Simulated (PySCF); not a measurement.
An unknown is described by computed data only.

Formula: C4H3ClO.

- UV, first state: lowest singlet excitation: 4.46 eV (278 nm, f = 0.000) [TDDFT CAM-B3LYP/def2-SVPD]
- Dipole: 4.61 D [CAM-B3LYP/def2-SVPD]
- Rotational structure: rotational constants A, B, C: 6.076, 1.488, 1.204 GHz [GFN2-xTB]
- 1H NMR: chemical shifts (computed TMS as zero) by class: 2.34 (3 H) ppm [GIAO PBE0/pcSseg-1]
- Polarisability: 67.4 au [CAM-B3LYP/def2-SVPD]
- 13C NMR: chemical shifts (computed TMS as zero) by class: 157.5 (1 C), 106.3 (1 C), 79.9 (1 C), 5.3 (1 C) ppm [GIAO PBE0/pcSseg-1]
- UV, strongest line: among the 8 lowest singlet transitions: S7 at 7.43 eV (167 nm, f = 0.187) [TDDFT CAM-B3LYP/def2-SVPD]
- NMR, other nuclei: isotropic shieldings of nuclei other than C and H, by class: -257 (1 O), 400 (1 Cl) ppm [GIAO PBE0/pcSseg-1]

Gas-phase values; electronic properties from PySCF, density fitting. Levels stand in brackets. Isolated species at its GFN2-xTB geometry, gas phase. Each NMR value is the plain mean over a class of atoms that symmetry, rotation or inversion makes alike.

Question: Give a SMILES that accounts for the data.

Answer: Numbering: `[CH3:1][C:2]#[C:3][C:4](=[O:5])[Cl:6]`. Its formula, C4H3ClO, gives 3 degrees of unsaturation: 0 rings and 3 π bonds in the structure found. 4 carbons fall into 4 classes; from least to most shielded: acyl halide carbon [C4] (157.5 ppm), alkyne carbon [C2] (106.3 ppm), alkyne carbon [C3] (79.9 ppm), propargylic carbon [C1] (5.3 ppm). All hydrogens form one class (2.34 ppm): methyl hydrogen. The other shieldings belong to: -257 ppm, carbonyl oxygen [O5]; 400 ppm, chlorine bonded to C [Cl6]. S1 is mainly HOMO→LUMO (weight 0.86); the largest Löwdin shares of the orbital it empties are 0.27 on an alkyne carbon, 0.26 on the chlorine bonded to C, 0.26 on an alkyne carbon and 0.10 on the carbonyl oxygen, of the orbital it fills 0.28 on the acyl halide carbon, 0.25 on the carbonyl oxygen, 0.18 on an alkyne carbon and 0.13 on an alkyne carbon. By its constants the optimised geometry is an asymmetric top. Structure: `CC#CC(=O)Cl`. Computed isomers that give other values at the same levels: `O=C1C=C(Cl)C1` (13C chemical shifts (computed TMS as zero) by class: 184.2 (1 C), 180.9 (1 C), 144.5 (1 C), 57.7 (1 C) ppm); `C#CCC(=O)Cl` (13C chemical shifts (computed TMS as zero) by class: 178.7 (1 C), 83.3 (1 C), 78.8 (1 C), 38.8 (1 C) ppm). The assignments are read from this structure; whether some other isomer fits the data as well wasn't checked.

Wall times with 9 atoms in the input: PBE0/pcSseg-1 NMR shielding (3 runs), 11 to 28 s each; TDDFT CAM-B3LYP/def2-SVPD, 19 s. They ran on one thread of Arm Neoverse V1 or Arm Neoverse V2 (where recorded). The times give a sense of scale, and aren't a controlled comparison. Some hosts were shared with other jobs.
